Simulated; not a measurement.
According to LDA (plane waves, PAW), BeCl₂ in the orthorhombic phase (Ibam; Be on 4a, Cl on 8j) relaxes to a = 5.031 Å, b = 9.400 Å, c = 5.127 Å. Be has 4 nearest neighbours from 2.00 Å (tetrahedral); Cl has 2 nearest neighbours from 2.00 Å (bent). Its formation energy from the elements is -1.41 eV/atom, with no fitted shifts.

It is gapped at this level: 5.96 eV (indirect). HSE06 on the same cell gives 7.69 eV. Electrons at the band edge weigh 0.53, 0.58, 0.66 mₑ (principal values). The hole mass is 1.5, 2.6, 6.9 mₑ (principal values).

The bulk modulus is 12.3 GPa. Born charges are Be +1.60, Cl -0.80 e. Bader charges are Be +1.66, Cl -0.83 e.

Measured, for comparison: ΔH_f (eV/atom) -1.70 [room temperature; 298 K; as given in McBride, Gordon, Reno, NASA TM-4513 (1993)] against -1.41. The calculation is for a static lattice.

The first step of the workflow began from a Materials Project structure, measured or hypothetical; the Crystallography Open Database files this formula in space group No. 72, but the cells were not matched. Whether it is the stable phase at ambient conditions was not checked. Symmetry was held in the LDA relaxation; its stability against distortions is not shown here. A crystal of weakly bound chains computed without a dispersion correction: the cell and the soft elastic constants depend strongly on that. The references are the lowest solids computed at this level, not always the standard phases (solids in place of the gases).

Potentials: the later of the program's two PAW sets.
